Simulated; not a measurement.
## A small benchmark: atomisation enthalpy at 298 K

10 molecules, all hydrocarbons; the atomisation enthalpy at 298 K in kJ/mol, computed less measured. Shapes, held fixed at every level: PBE0-D4/def2-TZVP. Flexible molecules stand in one conformer, not always the lowest. Thermal terms are harmonic and unscaled (PBE0-D4/def2-TZVP); the spin-orbit lowering of the free atoms is taken from their spectra. Programs: an electronic-structure code. Measured values: Active Thermochemical Tables, CRC Handbook of Chemistry and Physics.

Levels: A = wB97X-V/def2-TZVPP; B = MP2/def2-SVP; C = CCSD(T)/CBS estimate.

```tsv
molecule	from tabulated heats	A	B	C
C3H3 (cyclopropenyl radical)	2318	+7	-53	-11
C3H4 (allene)	2832	-10	-95	-11
C4H6 (SMILES C1=CCC1)	4019	-7	-121	-17
C4H8 (cis-2-butene)	4619	-10	-163	-12
C5H8 (methylenecyclobutane)	5207	0	-153	-17
C5H10 (1,1-dimethylcyclopropane)	5773	+6	-176	-12
C5H10 (cis-2-pentene)	5792	-6	-194	-10
C6H10 (cyclohexene)	6486	-2	-182	-18
C6H10 (1,5-hexadiene)	6397	-15	-201	-18
C6H10 (SMILES CC1CC=CC1)	6467	+5	-175	-10
```

(1) Sum up the errors.

Results:

(1) 
```
               level                    kind  mean error  mean absolute error             worst case
  wB97X-V/def2-TZVPP  range-separated hybrid        -3.2                  6.8  C6H10 (1,5-hexadiene)
        MP2/def2-SVP     perturbation theory      -151.3                151.3  C6H10 (1,5-hexadiene)
CCSD(T)/CBS estimate   coupled cluster or CI       -13.6                 13.6    C6H10 (cyclohexene)
```

On this set wB97X-V/def2-TZVPP has the smallest mean absolute error and MP2/def2-SVP the largest. MP2/def2-SVP is too low in 10 of 10; CCSD(T)/CBS estimate is too low in 10 of 10. The CCSD(T) estimate runs low because cores are frozen (4 to 5 kJ/mol a carbon) and zero-point terms are unscaled, so a functional's lead of this size is partly cancellation. Heats of the atoms come from ATcT where it has them. The levels differ in basis as well as in method. The tabulated value of C6H10 (SMILES CC1CC=CC1) is in doubt (older tables, estimates, or at odds with other calculations) and kept here. Over the 9 molecules whose values aren't doubted the mean absolute errors are A 7.0; B 148.7; C 14.0. For MP2/def2-SVP the error tends to grow with the atomisation enthalpy. Correlated wave functions converge slowly with the basis. Open shells run unrestricted. The CBS estimate extrapolates MP2 from def2-TZVPP and def2-QZVPP and adds CCSD(T) − MP2 in the triple-zeta set, cores frozen. The set is small.

Wall time of the runs with 6 to 16 atoms in the input, where recorded: CCSD(T)/def2-SVP single point (10 runs), 0.5 to 15 s each on 2 to 4 threads, plus one NVIDIA H100 GPU for 3 of the runs; wB97X-V/def2-TZVPP single point (10 runs), 2 to 14 s each on 2 to 4 threads, plus one NVIDIA H100 GPU for 3 of the runs; PBE0-D4/def2-TZVP vibrational analysis (10 runs), 21 s to 3.6 min each on 2 to 4 threads, plus one NVIDIA H100 GPU for 3 of the runs. They ran on 2 to 4 threads of various AMD EPYC, Arm Neoverse and Intel Xeon processors (where recorded), plus one NVIDIA H100 GPU for 9 of the runs. This isn't a like-for-like benchmark. Some hosts and some GPUs were shared with other jobs. The program was a development build.
